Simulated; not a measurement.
Wurtzite InN: surface energy of the (11-20) face (lowest termination tried) by level of theory

No measured value is used here.

```tsv
level (code)	value (J/m²)
PBE	1.25
PBEsol	1.44
r²SCAN	?
```

Some entries are withheld; supply them.


- r²SCAN, value (J/m²): 1.52

Computed faces are unreconstructed. Each level is taken at its own relaxed cell. The program's density-functional and Hartree–Fock values are scalar-relativistic unless marked +SOC, with PAW data made under PBE.
